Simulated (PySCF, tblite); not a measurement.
# CH₅N+ (doublet): changes of charge

Aim: compute the changes of charge of CH₅N+ (doublet) (`C[NH2+]`).

Computed with tblite 0.8.0 and PySCF 2.14.0 and routines of our own; the level stands in each step. Atoms count from 0.

## 1. The system as given

7 atoms, charge 1, multiplicity 2; geometry from: start built from the parent or by distance geometry.

## 2. Relaxing the molecule with GFN2-xTB

Job settings and geometry (Å):

```
{"job": {"kind": "relax", "xc": "GFN2-xTB", "basis": "xTB"}, "charge": 1, "multiplicity": 2}
C     -0.561300     0.113900    -0.012500
N      0.818500    -0.122800    -0.203200
H     -1.073100    -0.539500    -0.755800
H     -0.825100     1.194000    -0.222200
H     -0.930600    -0.240000     0.992100
H      1.139000    -1.063300     0.100100
H      1.439400     0.667500     0.047300
```

Run with:

```
> OMP_NUM_THREADS=1 python redox_run.py task.json out
```

One launch serves the whole session: the jobs run in the order shown.

Standard output:

```text
step      E/eV     max force
  0    -192.36220    2.011
  1    -192.46556    1.287
  2    -192.53716    0.553
  3    -192.56101    0.439
  4    -192.58414    0.482
  5    -192.59264    0.454
  6    -192.59850    0.267
  7    -192.60168    0.230
  8    -192.60611    0.240
  9    -192.60961    0.191
 10    -192.61150    0.110
 11    -192.61199    0.058
 12    -192.61222    0.057
 13    -192.61256    0.059
 14    -192.61278    0.047
 15    -192.61285    0.017
 16    -192.61287    0.011
 17    -192.61288    0.011
 18    -192.61290    0.017
 19    -192.61293    0.022
 20    -192.61299    0.028
 21    -192.61306    0.034
 22    -192.61317    0.035
 23    -192.61333    0.041
 24    -192.61354    0.047
 25    -192.61376    0.042
 26    -192.61389    0.030
 27    -192.61398    0.024
 28    -192.61405    0.025
 29    -192.61411    0.022
 30    -192.61418    0.020
 31    -192.61422    0.025
 32    -192.61424    0.010
```

Step by step:

| step | energy from step 0 (eV) | largest force (eV/Å) |
| --- | --- | --- |
| 0 | 0.0000 | 2.0108 |
| 1 | -0.1034 | 1.2866 |
| 2 | -0.1750 | 0.5534 |
| 3 | -0.1988 | 0.4389 |
| 4 | -0.2219 | 0.4820 |
| 5 | -0.2304 | 0.4537 |
| 6 | -0.2363 | 0.2668 |
| 7 | -0.2395 | 0.2303 |
| 8 | -0.2439 | 0.2398 |
| 9 | -0.2474 | 0.1910 |
| 10 | -0.2493 | 0.1103 |
| 11 | -0.2498 | 0.0582 |
| 12 | -0.2500 | 0.0568 |
| 13 | -0.2504 | 0.0586 |
| 14 | -0.2506 | 0.0467 |
| 15 | -0.2507 | 0.0167 |
| 16 | -0.2507 | 0.0107 |
| 17 | -0.2507 | 0.0114 |
| 18 | -0.2507 | 0.0173 |
| 19 | -0.2507 | 0.0218 |
| 20 | -0.2508 | 0.0281 |
| 21 | -0.2509 | 0.0336 |
| 22 | -0.2510 | 0.0346 |
| 23 | -0.2511 | 0.0408 |
| 24 | -0.2513 | 0.0466 |
| 25 | -0.2516 | 0.0417 |
| 26 | -0.2517 | 0.0302 |
| 27 | -0.2518 | 0.0244 |
| 28 | -0.2518 | 0.0246 |
| 29 | -0.2519 | 0.0220 |
| 30 | -0.2520 | 0.0205 |
| 31 | -0.2520 | 0.0247 |
| 32 | -0.2520 | 0.0097 |

Distances of close pairs at the start and the end, largest changes first:

| bond | before (Å) | after (Å) | change (Å) |
| --- | --- | --- | --- |
| C0–N1 | 1.413 | 1.371 | -0.042 |
| C0–H3 | 1.131 | 1.091 | -0.041 |
| N1–H5 | 1.039 | 1.016 | -0.023 |
| N1–H6 | 1.036 | 1.015 | -0.021 |
| C0–H4 | 1.127 | 1.114 | -0.013 |
| C0–H2 | 1.114 | 1.114 | -0.000 |

The end geometry stands in the next job.

## 3. Infrared spectrum with GFN2-xTB

Job settings and geometry (Å):

```
{"job": {"kind": "ir", "xc": "GFN2-xTB", "basis": "xTB"}, "charge": 1, "multiplicity": 2}
C     -0.546204     0.125014    -0.011513
N      0.805448    -0.103871    -0.015625
H     -1.071829    -0.517852    -0.753960
H     -0.803267     1.175283    -0.153231
H     -1.027837    -0.275373     0.909909
H      1.174538    -1.042682     0.103861
H      1.475818     0.649290    -0.133598
```

Standard output:

```text
mode    cm-1     km/mol
  1     182.3     50.00
  2     591.5    244.13
  3     881.7     51.03
  4     914.9     36.66
  5    1158.4      1.61
  6    1231.3     67.35
  7    1258.8    132.94
  8    1271.4     50.90
  9    1362.7     66.10
 10    1438.2     13.38
 11    2677.2    101.65
 12    2778.1     45.53
 13    3027.6      9.61
 14    3345.0    112.02
 15    3390.7    123.40
ZPE 152.582  H(298)-E 164.961  G(298)-E 90.031 kJ/mol  S 251.32 J/(mol K)
```

The strongest bands and the atoms that carry them (share of the mass-weighted mode):

| cm⁻¹ | km/mol | atoms |
| --- | --- | --- |
| 592 | 244.1 | H5 39 %, H6 39 %, N1 20 % |
| 882 | 51.0 | H5 31 %, H6 28 %, H3 16 %, H4 10 % |
| 1231 | 67.3 | H3 61 %, H2 15 %, H4 14 % |
| 1259 | 132.9 | C0 29 %, H2 26 %, H4 26 % |
| 1363 | 66.1 | H3 27 %, H6 23 %, H5 19 %, H2 11 % |
| 2677 | 101.7 | H4 48 %, H2 45 % |
| 3345 | 112.0 | H5 59 %, H6 38 % |
| 3391 | 123.4 | H6 56 %, H5 35 % |

## 4. Geometry optimisation at PBE0-D3(BJ)/def2-SVP

The job, as its differences from that of step 3:

```diff
@@ -1,2 +1,2 @@
-{"job": {"kind": "ir", "xc": "GFN2-xTB", "basis": "xTB"}, "charge": 1, "multiplicity": 2}
+{"job": {"xc": "PBE0", "basis": "def2-SVP", "d3": "d3bj", "grid": 1, "kind": "geom"}, "charge": 1, "multiplicity": 2}
 C     -0.546204     0.125014    -0.011513
```

Standard output:

```text
step   0  E = -95.34856067  max force = 0.022660
step   1  E = -95.34983587  max force = 0.005004
step   2  E = -95.34987731  max force = 0.000485
step   3  E = -95.34987788  max force = 0.000081
optimisation converged
```

Run time: 4 s. Hardware: 1 thread of Arm Neoverse V1, shared host.

Relaxation path:

| step | energy from step 0 (eV) | largest force component (eV/Å) |
| --- | --- | --- |
| 0 | 0.0000 | 1.1652 |
| 1 | -0.0347 | 0.2573 |
| 2 | -0.0358 | 0.0249 |
| 3 | -0.0358 | 0.0042 |

Distances of close pairs at the start and the end, largest changes first:

| bond | before (Å) | after (Å) | change (Å) |
| --- | --- | --- | --- |
| C0–N1 | 1.371 | 1.403 | +0.032 |
| N1–H6 | 1.015 | 1.028 | +0.012 |
| N1–H5 | 1.016 | 1.028 | +0.012 |
| C0–H3 | 1.091 | 1.095 | +0.005 |
| C0–H2 | 1.114 | 1.114 | +0.000 |
| C0–H4 | 1.114 | 1.114 | +0.000 |

The end geometry stands in the next job.

| at the end point | value |
| --- | --- |
| point group (found at 0.08 Å tolerance) | Cs |
| rotational constants (GHz, main isotopes) | 105.2, 24.066, 22.235 |
| ⟨S²⟩ | 0.755 |

## 5. Harmonic vibrations (CH₅N+ (doublet)): PBE0-D3(BJ)/def2-SVP

Job settings and geometry (Å):

```
{"job": {"xc": "PBE0", "basis": "def2-SVP", "d3": "d3bj", "grid": 2, "kind": "hessian"}, "charge": 1, "multiplicity": 2}
C     -0.579157     0.123876    -0.010845
N      0.804747    -0.108765    -0.011865
H     -1.059143    -0.509574    -0.791770
H     -0.818856     1.182920    -0.153960
H     -1.016292    -0.266491     0.936873
H      1.186583    -1.055199     0.109989
H      1.490819     0.646466    -0.133638
```

Standard output:

```text
coarse grid: 5248 points
cycle   1  E = -95.3231315829  dE =  3.127e-01  |g| = 1.751e-01  |ddm| = 1.634e+00
cycle   2  E = -95.3227062821  dE =  4.253e-04  |g| = 2.005e-01  |ddm| = 3.338e-01
cycle   3  E = -95.3413300905  dE = -1.862e-02  |g| = 3.095e-02  |ddm| = 1.486e-01
cycle   4  E = -95.3417974827  dE = -4.674e-04  |g| = 1.103e-02  |ddm| = 2.998e-02
cycle   5  E = -95.3418701149  dE = -7.263e-05  |g| = 4.628e-03  |ddm| = 1.162e-02
cycle   6  E = -95.3418868416  dE = -1.673e-05  |g| = 9.597e-04  |ddm| = 6.324e-03
cycle   7  E = -95.3418877770  dE = -9.354e-07  |g| = 1.974e-04  |ddm| = 1.548e-03
final grid: 49064 points
cycle   8  E = -95.3498811173  dE = -1.288e-05  |g| = 3.324e-03  |ddm| = 7.245e-03
cycle   9  E = -95.3498811685  dE = -5.124e-08  |g| = 3.403e-03  |ddm| = 5.206e-03
cycle  10  E = -95.3498867175  dE = -5.549e-06  |g| = 2.057e-04  |ddm| = 2.571e-03
cycle  11  E = -95.3498867375  dE = -1.997e-08  |g| = 1.198e-04  |ddm| = 2.254e-04
cycle  12  E = -95.3498867442  dE = -6.725e-09  |g| = 2.055e-05  |ddm| = 8.655e-05
cycle  13  E = -95.3498867447  dE = -4.791e-10  |g| = 4.305e-06  |ddm| = 3.755e-05
cycle  14  E = -95.3498867447  dE = -2.714e-11  |g| = 7.783e-07  |ddm| = 9.913e-06
converged SCF energy = -95.3498867447

mode    cm-1
  1     -58.2
  2     721.1
  3     898.2
  4     991.4
  5    1099.6
  6    1233.7
  7    1309.8
  8    1364.6
  9    1456.4
 10    1599.7
 11    2950.7
 12    2995.9
 13    3227.1
 14    3464.4
 15    3578.2
ZPE 161.192  H(298)-E 173.951  G(298)-E 97.713 kJ/mol  S 255.70 J/(mol K)
```

It took 29 s on 1 thread of Arm Neoverse V1, shared host; peak memory 0.8 GiB.

Zero-point energy 161.19 kJ/mol (xTB gave 152.58). The log holds an imaginary mode, so this geometry is no minimum and the value is not that of one.

## 6. Optimising the geometry at PBE0-D3(BJ)/def2-SVP

Job settings and geometry (Å):

```
{"job": {"xc": "PBE0", "basis": "def2-SVP", "d3": "d3bj", "grid": 1, "kind": "geom"}, "charge": 1, "multiplicity": 2}
C     -0.578988     0.124809    -0.004318
N      0.804780    -0.108562    -0.010476
H     -1.036777    -0.450379    -0.854948
H     -0.817814     1.189088    -0.110025
H     -1.041298    -0.340866     0.893538
H      1.189279    -1.039411     0.224069
H      1.487258     0.625765    -0.282160
```

Standard output:

```text
step   0  E = -95.34971851  max force = 0.006886
step   1  E = -95.33867591  max force = 0.074629
step   2  E = -95.34779580  max force = 0.029942
step   3  E = -95.34950459  max force = 0.012155
step   4  E = -95.34986314  max force = 0.001439
step   5  E = -95.34987009  max force = 0.001699
step   6  E = -95.34988186  max force = 0.000175
optimisation converged
```

Wall time 7.5 s (1 thread of Arm Neoverse V1, shared host).

Relaxation path: (the energy doesn't fall at every step)

| step | energy from step 0 (eV) | largest force component (eV/Å) |
| --- | --- | --- |
| 0 | 0.0000 | 0.3541 |
| 1 | 0.3005 | 3.8376 |
| 2 | 0.0523 | 1.5397 |
| 3 | 0.0058 | 0.6250 |
| 4 | -0.0039 | 0.0740 |
| 5 | -0.0041 | 0.0874 |
| 6 | -0.0044 | 0.0090 |

Distances of close pairs at the start and the end, largest changes first:

| bond | before (Å) | after (Å) | change (Å) |
| --- | --- | --- | --- |
| N1–H6 | 1.039 | 1.027 | -0.011 |
| N1–H5 | 1.034 | 1.028 | -0.006 |
| C0–H2 | 1.124 | 1.118 | -0.006 |
| C0–H4 | 1.112 | 1.110 | -0.002 |
| C0–N1 | 1.403 | 1.403 | -0.000 |
| C0–H3 | 1.096 | 1.096 | -0.000 |

The end geometry stands in the next job.

| at the end point | value |
| --- | --- |
| point group (found at 0.08 Å tolerance) | C1 |
| rotational constants (GHz, main isotopes) | 105.2, 24.063, 22.242 |
| ⟨S²⟩ | 0.755 |

## 7. Harmonic vibrations (CH₅N+ (doublet)): PBE0-D3(BJ)/def2-SVP

Job settings and geometry (Å):

```
{"job": {"xc": "PBE0", "basis": "def2-SVP", "d3": "d3bj", "grid": 2, "kind": "hessian"}, "charge": 1, "multiplicity": 2}
C     -0.580137     0.119114    -0.016861
N      0.804657    -0.107218    -0.000720
H     -1.017678    -0.408682    -0.900547
H     -0.821054     1.187093    -0.064116
H     -1.056841    -0.385874     0.848581
H      1.190471    -1.047683     0.150829
H      1.487142     0.643758    -0.161112
```

Standard output:

```text
coarse grid: 5248 points
cycle   1  E = -95.3229975384  dE =  3.129e-01  |g| = 1.751e-01  |ddm| = 1.634e+00
cycle   2  E = -95.3225919869  dE =  4.056e-04  |g| = 2.006e-01  |ddm| = 3.340e-01
cycle   3  E = -95.3412143074  dE = -1.862e-02  |g| = 3.094e-02  |ddm| = 1.486e-01
cycle   4  E = -95.3416813353  dE = -4.670e-04  |g| = 1.103e-02  |ddm| = 2.999e-02
cycle   5  E = -95.3417540885  dE = -7.275e-05  |g| = 4.615e-03  |ddm| = 1.162e-02
cycle   6  E = -95.3417707142  dE = -1.663e-05  |g| = 9.765e-04  |ddm| = 6.310e-03
cycle   7  E = -95.3417716662  dE = -9.520e-07  |g| = 2.041e-04  |ddm| = 1.556e-03
final grid: 49064 points
cycle   8  E = -95.3498868639  dE = -1.242e-05  |g| = 3.304e-03  |ddm| = 7.332e-03
cycle   9  E = -95.3498868994  dE = -3.547e-08  |g| = 3.385e-03  |ddm| = 5.179e-03
cycle  10  E = -95.3498923909  dE = -5.492e-06  |g| = 2.040e-04  |ddm| = 2.556e-03
cycle  11  E = -95.3498924103  dE = -1.941e-08  |g| = 1.157e-04  |ddm| = 2.214e-04
cycle  12  E = -95.3498924165  dE = -6.236e-09  |g| = 1.937e-05  |ddm| = 8.288e-05
cycle  13  E = -95.3498924170  dE = -4.131e-10  |g| = 4.149e-06  |ddm| = 3.407e-05
cycle  14  E = -95.3498924170  dE = -2.294e-11  |g| = 7.853e-07  |ddm| = 9.347e-06
converged SCF energy = -95.3498924170

mode    cm-1
  1     -58.5
  2     718.0
  3     899.2
  4     990.5
  5    1104.0
  6    1229.9
  7    1306.9
  8    1369.1
  9    1455.7
 10    1599.4
 11    2922.1
 12    3029.0
 13    3221.2
 14    3465.8
 15    3579.6
ZPE 161.190  H(298)-E 173.950  G(298)-E 97.713 kJ/mol  S 255.70 J/(mol K)
```

Run time: 32 s. Hardware: 1 thread of Arm Neoverse V1, shared host; peak memory 0.8 GiB.

Zero-point energy 161.19 kJ/mol (xTB gave 152.58). The log holds an imaginary mode, so this geometry is no minimum and the value is not that of one.

## 8. Single point (CH₅N+ (doublet)): wB97X-D3(BJ)/ma-def2-TZVP

Geometry: PBE0-D3(BJ)/def2-SVP.

The job, as its differences from that of step 7:

```diff
@@ -1,2 +1,2 @@
-{"job": {"xc": "PBE0", "basis": "def2-SVP", "d3": "d3bj", "grid": 2, "kind": "hessian"}, "charge": 1, "multiplicity": 2}
+{"job": {"kind": "sp", "xc": "wB97X", "basis": "ma-def2-TZVP", "d3": "d3bj", "grid": 2}, "charge": 1, "multiplicity": 2}
 C     -0.580137     0.119114    -0.016861
```

Standard output:

```text
coarse grid: 5248 points
cycle   1  E = -95.5766931218  dE =  3.784e-01  |g| = 2.490e-01  |ddm| = 1.117e+00
cycle   2  E = -95.6013971771  dE = -2.470e-02  |g| = 1.899e-01  |ddm| = 2.533e-01
cycle   3  E = -95.6155600066  dE = -1.416e-02  |g| = 2.922e-02  |ddm| = 9.200e-02
cycle   4  E = -95.6161282781  dE = -5.683e-04  |g| = 1.236e-02  |ddm| = 3.190e-02
cycle   5  E = -95.6162684583  dE = -1.402e-04  |g| = 5.796e-03  |ddm| = 1.020e-02
cycle   6  E = -95.6163246378  dE = -5.618e-05  |g| = 1.704e-03  |ddm| = 8.472e-03
cycle   7  E = -95.6163336470  dE = -9.009e-06  |g| = 4.293e-04  |ddm| = 3.897e-03
final grid: 49064 points
cycle   8  E = -95.6075963217  dE = -2.328e-05  |g| = 1.436e-03  |ddm| = 1.040e-02
cycle   9  E = -95.6075971058  dE = -7.842e-07  |g| = 8.225e-04  |ddm| = 1.196e-03
cycle  10  E = -95.6075974006  dE = -2.947e-07  |g| = 1.888e-04  |ddm| = 4.563e-04
cycle  11  E = -95.6075974368  dE = -3.628e-08  |g| = 7.299e-05  |ddm| = 1.959e-04
cycle  12  E = -95.6075974442  dE = -7.319e-09  |g| = 4.608e-05  |ddm| = 7.961e-05
converged SCF energy = -95.6075974442
```

It took 2.7 s on 1 thread of Arm Neoverse V1, shared host.

## 9. Single point (CH5N): wB97X-D3(BJ)/ma-def2-TZVP

Geometry: PBE0-D3(BJ)/def2-SVP, that of another charge or spin state.

The job, as its differences from that of step 8:

```diff
@@ -1,2 +1,2 @@
-{"job": {"kind": "sp", "xc": "wB97X", "basis": "ma-def2-TZVP", "d3": "d3bj", "grid": 2}, "charge": 1, "multiplicity": 2}
+{"job": {"kind": "sp", "xc": "wB97X", "basis": "ma-def2-TZVP", "d3": "d3bj", "grid": 2}, "charge": 0, "multiplicity": 1}
 C     -0.580137     0.119114    -0.016861
```

Standard output:

```text
coarse grid: 5248 points
cycle   1  E = -95.9208398794  dE =  3.425e-02  |g| = 2.602e-01  |ddm| = 1.598e+00
cycle   2  E = -95.9270802683  dE = -6.240e-03  |g| = 2.293e-01  |ddm| = 2.762e-01
cycle   3  E = -95.9368448781  dE = -9.765e-03  |g| = 1.613e-02  |ddm| = 1.077e-01
cycle   4  E = -95.9369633109  dE = -1.184e-04  |g| = 3.273e-03  |ddm| = 2.451e-02
cycle   5  E = -95.9369716578  dE = -8.347e-06  |g| = 6.783e-04  |ddm| = 8.011e-03
final grid: 49064 points
cycle   6  E = -95.9286573938  dE = -2.127e-05  |g| = 1.979e-03  |ddm| = 1.495e-02
cycle   7  E = -95.9286578666  dE = -4.728e-07  |g| = 1.512e-03  |ddm| = 2.288e-03
cycle   8  E = -95.9286583187  dE = -4.521e-07  |g| = 1.979e-04  |ddm| = 8.055e-04
cycle   9  E = -95.9286583293  dE = -1.057e-08  |g| = 8.816e-05  |ddm| = 3.000e-04
cycle  10  E = -95.9286583311  dE = -1.794e-09  |g| = 1.593e-05  |ddm| = 7.985e-05
converged SCF energy = -95.9286583311
```

Wall time 1.4 s (1 thread of Arm Neoverse V1, shared host).

## 10. Optimising the geometry with GFN2-xTB

This step treats CH5N, `CN`.

Job settings and geometry (Å):

```
{"job": {"kind": "relax", "xc": "GFN2-xTB", "basis": "xTB"}, "charge": 0, "multiplicity": 1}
C     -0.563900     0.113000    -0.022100
N      0.793900    -0.098600    -0.023700
H     -1.000200    -0.416300    -0.897400
H     -0.823500     1.201700    -0.084700
H     -1.060100    -0.389700     0.859900
H      1.179500    -1.049400     0.142100
H      1.487600     0.649600    -0.172100
```

Standard output:

```text
step      E/eV     max force
  0    -205.98200    3.917
  1    -206.12336    1.394
  2    -206.15304    0.537
  3    -206.17391    0.566
  4    -206.18578    0.579
  5    -206.19385    0.427
  6    -206.20396    0.525
  7    -206.22626    0.834
  8    -206.24908    0.872
  9    -206.29648    1.443
 10    -206.17357    1.699
 11    -206.35416    0.558
 12    -206.38477    0.486
 13    -206.39680    0.408
 14    -206.42086    0.300
 15    -206.42698    0.261
 16    -206.43282    0.175
 17    -206.43462    0.120
 18    -206.43576    0.104
 19    -206.43663    0.119
 20    -206.43774    0.131
 21    -206.43909    0.205
 22    -206.44095    0.233
 23    -206.44354    0.196
 24    -206.44724    0.203
 25    -206.45154    0.169
 26    -206.45396    0.179
 27    -206.45510    0.124
 28    -206.45617    0.081
 29    -206.45665    0.113
 30    -206.45695    0.098
 31    -206.45730    0.070
 32    -206.45758    0.043
 33    -206.45768    0.024
 34    -206.45771    0.016
 35    -206.45774    0.017
 36    -206.45776    0.014
 37    -206.45776    0.006
```

Step by step: (not every step is listed) (the energy doesn't fall at every step)

| step | energy from step 0 (eV) | largest force (eV/Å) |
| --- | --- | --- |
| 0 | 0.0000 | 3.9171 |
| 1 | -0.1414 | 1.3941 |
| 2 | -0.1710 | 0.5366 |
| 3 | -0.1919 | 0.5656 |
| 4 | -0.2038 | 0.5790 |
| 5 | -0.2118 | 0.4269 |
| 6 | -0.2220 | 0.5248 |
| 7 | -0.2443 | 0.8339 |
| 8 | -0.2671 | 0.8723 |
| 10 | -0.1916 | 1.6995 |
| 12 | -0.4028 | 0.4861 |
| 14 | -0.4389 | 0.2999 |
| 16 | -0.4508 | 0.1748 |
| 18 | -0.4538 | 0.1039 |
| 20 | -0.4557 | 0.1312 |
| 22 | -0.4589 | 0.2327 |
| 24 | -0.4652 | 0.2028 |
| 26 | -0.4720 | 0.1791 |
| 28 | -0.4742 | 0.0812 |
| 30 | -0.4750 | 0.0977 |
| 32 | -0.4756 | 0.0431 |
| 33 | -0.4757 | 0.0240 |
| 34 | -0.4757 | 0.0161 |
| 35 | -0.4757 | 0.0170 |
| 36 | -0.4758 | 0.0140 |
| 37 | -0.4758 | 0.0061 |

Distances of close pairs at the start and the end, largest changes first:

| bond | before (Å) | after (Å) | change (Å) |
| --- | --- | --- | --- |
| C0–N1 | 1.374 | 1.452 | +0.078 |
| C0–H4 | 1.130 | 1.089 | -0.041 |
| C0–H3 | 1.121 | 1.089 | -0.032 |
| N1–H5 | 1.039 | 1.015 | -0.025 |
| N1–H6 | 1.031 | 1.015 | -0.016 |
| C0–H2 | 1.112 | 1.100 | -0.012 |

The final coordinates are the input of the step that follows.

## 11. Harmonic vibrations with GFN2-xTB

Job settings and geometry (Å):

```
{"job": {"kind": "ir", "xc": "GFN2-xTB", "basis": "xTB"}, "charge": 0, "multiplicity": 1}
C     -0.562378     0.100812    -0.007425
N      0.864714    -0.011569     0.238246
H     -0.889568    -0.297416    -0.978855
H     -0.841577     1.152640     0.043603
H     -1.092846    -0.434475     0.779248
H      1.150639    -0.984494     0.205371
H      1.384243     0.484819    -0.478290
```

Standard output:

```text
mode    cm-1     km/mol
  1     347.3     40.69
  2     915.8    148.62
  3     949.8      4.05
  4    1105.0     13.61
  5    1161.8     38.11
  6    1294.1      0.92
  7    1418.6      2.65
  8    1496.5      6.83
  9    1499.8      0.58
 10    1573.1     26.45
 11    2867.7    107.33
 12    3013.7     37.52
 13    3015.7     32.44
 14    3385.2     10.97
 15    3415.8     12.50
ZPE 164.248  H(298)-E 175.570  G(298)-E 104.196 kJ/mol  S 239.39 J/(mol K)
```

The strongest bands and the atoms that carry them (share of the mass-weighted mode):

| cm⁻¹ | km/mol | atoms |
| --- | --- | --- |
| 347 | 40.7 | H5 31 %, H6 31 %, H4 12 %, H3 12 % |
| 916 | 148.6 | H5 30 %, H6 30 %, N1 14 %, H2 12 % |
| 1105 | 13.6 | C0 45 %, N1 38 % |
| 1162 | 38.1 | H2 26 %, C0 17 %, N1 14 %, H3 13 % |
| 1573 | 26.4 | H6 45 %, H5 45 % |
| 2868 | 107.3 | H2 93 % |
| 3014 | 37.5 | H3 54 %, H4 37 % |
| 3016 | 32.4 | H4 56 %, H3 39 % |

## 12. Geometry optimisation at PBE0-D3(BJ)/def2-SVP

This step treats CH₅N, `CN`.

The job, as its differences from that of step 11:

```diff
@@ -1,2 +1,2 @@
-{"job": {"kind": "ir", "xc": "GFN2-xTB", "basis": "xTB"}, "charge": 0, "multiplicity": 1}
+{"job": {"xc": "PBE0", "basis": "def2-SVP", "d3": "d3bj", "grid": 1, "kind": "geom"}, "charge": 0, "multiplicity": 1}
 C     -0.562378     0.100812    -0.007425
```

Standard output:

```text
step   0  E = -95.66827098  max force = 0.016345
step   1  E = -95.66885158  max force = 0.002329
step   2  E = -95.66885802  max force = 0.000098
optimisation converged
```

Wall time 1.8 s (1 thread of Arm Neoverse V1, shared host).

Step by step:

| step | energy from step 0 (eV) | largest force component (eV/Å) |
| --- | --- | --- |
| 0 | 0.0000 | 0.8405 |
| 1 | -0.0158 | 0.1198 |
| 2 | -0.0160 | 0.0050 |

Distances of close pairs at the start and the end, largest changes first:

| bond | before (Å) | after (Å) | change (Å) |
| --- | --- | --- | --- |
| C0–H4 | 1.089 | 1.102 | +0.013 |
| C0–H3 | 1.089 | 1.102 | +0.012 |
| C0–H2 | 1.100 | 1.111 | +0.011 |
| C0–N1 | 1.452 | 1.447 | -0.006 |
| N1–H5 | 1.015 | 1.018 | +0.003 |
| N1–H6 | 1.015 | 1.018 | +0.003 |

The end geometry stands in the next job.

| at the end point | value |
| --- | --- |
| point group (found at 0.08 Å tolerance) | Cs |
| rotational constants (GHz, main isotopes) | 103.0, 23.034, 22.134 |
| dipole moment (D) | 1.35 |

(Continued in part 2 of 3.)
